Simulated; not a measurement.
A first, cheap relaxation of C3H6ClF, SMILES `CC(C)(F)Cl`.

```yaml
crystal:
  periodic: [false, false, false]
  atoms:
    - {symbol: C, position_ang: [-1.190900, -0.195700, 0.368800]}
    - {symbol: C, position_ang: [-0.058700, 0.268000, -0.497400]}
    - {symbol: C, position_ang: [1.234900, -0.181800, 0.083900]}
    - {symbol: F, position_ang: [-0.115300, -0.292700, -1.727800]}
    - {symbol: Cl, position_ang: [-0.051000, 2.034900, -0.717600]}
    - {symbol: H, position_ang: [-1.195300, 0.299100, 1.359900]}
    - {symbol: H, position_ang: [-1.244200, -1.239200, 0.458900]}
    - {symbol: H, position_ang: [-2.144800, 0.165200, -0.118600]}
    - {symbol: H, position_ang: [1.444900, 0.266000, 1.130900]}
    - {symbol: H, position_ang: [2.105400, 0.093700, -0.531600]}
    - {symbol: H, position_ang: [1.280500, -1.274400, 0.211200]}
basis:
  gaussian: {orbitals: def2-SVP}
hamiltonian: {xc: pbe, dispersion: d4}
relax: {f_tol: 0.03, max_steps: 200}
```

```sh
$ dft run in.yaml --threads 4 --pin off --events-out ev --progress --plain --max-ram 10444MiB
```

Shortened log:

```
Functional definition: PBE
mean field -18427.95886491 eV, -677.2149973663 hartree, gradient 2.5e-5 eV, S^2 0.000000; 0 other end points of the search recorded, 0 dependent functions left out
relax step   1: F+E_penalty+E_count = -18428.17675163 eV  Δ(F+E_penalty+E_count) = +0.000e0 eV  max|allowed force component| = 2.987e0 eV/Å  Δτ_max = 0.0000 Å  (28 SCF iters, accepted)
mean field -18428.21313970 eV, -677.2243417925 hartree, gradient 1.8e-5 eV, S^2 0.000000; 0 other end points of the search recorded, 0 dependent functions left out
relax step   2: F+E_penalty+E_count = -18428.42970680 eV  Δ(F+E_penalty+E_count) = -2.530e-1 eV  max|allowed force component| = 7.281e-1 eV/Å  Δτ_max = 0.0633 Å  (28 SCF iters, accepted)
mean field -18428.24869540 eV, -677.2256484404 hartree, gradient 1.9e-5 eV, S^2 0.000000; 0 other end points of the search recorded, 0 dependent functions left out
relax step   3: F+E_penalty+E_count = -18428.46456553 eV  Δ(F+E_penalty+E_count) = -3.486e-2 eV  max|allowed force component| = 2.793e-1 eV/Å  Δτ_max = 0.0458 Å  (30 SCF iters, accepted)
mean field -18428.25093568 eV, -677.2257307692 hartree, gradient 1.8e-5 eV, S^2 0.000000; 0 other end points of the search recorded, 0 dependent functions left out
relax step   4: F+E_penalty+E_count = -18428.46666311 eV  Δ(F+E_penalty+E_count) = -2.098e-3 eV  max|allowed force component| = 1.010e-1 eV/Å  Δτ_max = 0.0079 Å  (31 SCF iters, accepted)
mean field -18428.25130830 eV, -677.2257444626 hartree, gradient 1.8e-5 eV, S^2 0.000000; 0 other end points of the search recorded, 0 dependent functions left out
relax step   5: F+E_penalty+E_count = -18428.46700651 eV  Δ(F+E_penalty+E_count) = -3.434e-4 eV  max|allowed force component| = 1.457e-2 eV/Å  Δτ_max = 0.0031 Å  (31 SCF iters, accepted)
mean field -18428.25130830 eV, -677.2257444626 hartree, gradient 2.1e-5 eV, S^2 0.000000; 1 other end points of the search recorded, 0 dependent functions left out
Total energy: -18428.46703560 eV, -677.2336722945 hartree
Atom 0 at    -1.250902    -0.158654     0.355255 Å, force    -0.000342     0.002965     0.001149 eV/Å
Atom 1 at    -0.035972     0.230776    -0.467098 Å, force    -0.000459    -0.008106    -0.014572 eV/Å
Atom 2 at     1.303251    -0.186043     0.113337 Å, force     0.000267     0.002672    -0.000120 eV/Å
Atom 3 at    -0.160950    -0.324008    -1.724263 Å, force     0.000520     0.002487     0.004972 eV/Å
Atom 4 at    -0.036824     2.053187    -0.681572 Å, force     0.000452     0.003168     0.003065 eV/Å
Atom 5 at    -1.210649     0.302363     1.359691 Å, force    -0.000464     0.000046    -0.000244 eV/Å
Atom 6 at    -1.279187    -1.261888     0.463391 Å, force    -0.001417    -0.003291     0.001752 eV/Å
Atom 7 at    -2.172498     0.174804    -0.157313 Å, force    -0.000456     0.000871     0.001403 eV/Å
Atom 8 at     1.461506     0.272285     1.107259 Å, force     0.000115     0.001450     0.000206 eV/Å
Atom 9 at     2.119161     0.130265    -0.563052 Å, force     0.000866     0.000334     0.001313 eV/Å
Atom 10 at     1.328564    -1.289990     0.214965 Å, force     0.000917    -0.002597     0.001078 eV/Å
Dipole moment:     0.031681    -0.271970     0.365221 e Å
```

Hardware: 4 threads of an Arm Neoverse V1 on a shared host. Wall time 6.5 s, peak host memory 0.15 GiB.
